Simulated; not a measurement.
Input file for the program: R-BLYP/def2-TZVPPD on H2S (SMILES S) with ghost functions. Files ending in .json are basis or fitting sets from the Basis Set Exchange.

Input:
```yaml
crystal:
  periodic: [false, false, false]
  atoms:
    - {symbol: S, position_ang: [1.08795639, -0.44540950, 3.65563789]}
    - {symbol: H, position_ang: [0.43414426, -0.35368853, 2.48101212]}
    - {symbol: H, position_ang: [0.00741564, -0.92323511, 4.29278948]}
basis:
  gaussian:
    orbitals: def2-TZVPPD.json
    ghost_atoms:
      - {symbol: S, position_ang: [-0.53155275, -0.17018157, -0.04665556]}
      - {symbol: H, position_ang: [0.13573610, 0.98160321, -0.22418310]}
      - {symbol: H, position_ang: [0.51172388, -0.91038140, -0.45542563]}
hamiltonian:
  xc: {name: BLYP}
scf: {lower_state_search: off}
```

Output:

```
WARN dft: RAYON_NUM_THREADS=1 ignored (pool sized by the plan → 1); use --threads N
Functional definition: BLYP
these checks for a lower state are left out or cut short: stability, starts, cluster_reference, orbital_swaps, neighbouring_geometries, increment
integrals: 0.07 GiB planned
855 factors; their error is unknown
mean field: 0.51 GiB planned
mean field evaluation 1: about -10867.3760 eV, gradient 1.7e1 eV
mean field evaluation 2: about -10867.1595 eV, gradient 2.2e1 eV
mean field evaluation 4: about -10868.2636 eV, gradient 1.0e0 eV
mean field evaluation 8: about -10868.2551 eV, gradient 5.5e-3 eV
mean field -10868.25508788 eV, -399.4010077116 hartree, gradient 2.2e-6 eV, S^2 0.000000; 0 other end points of the search recorded, 0 dependent functions left out
reference -10868.25538572 eV, -399.4010186572 hartree; 9, 9 occupied and 161, 161 virtual orbitals, 855 factors
Total energy: -10868.25538572 eV, -399.4010186572 hartree
Checks for a lower state left out: stability, starts, cluster_reference, orbital_swaps, neighbouring_geometries, increment
```

The run converged.

Cost: roughly 1.4 core-seconds.
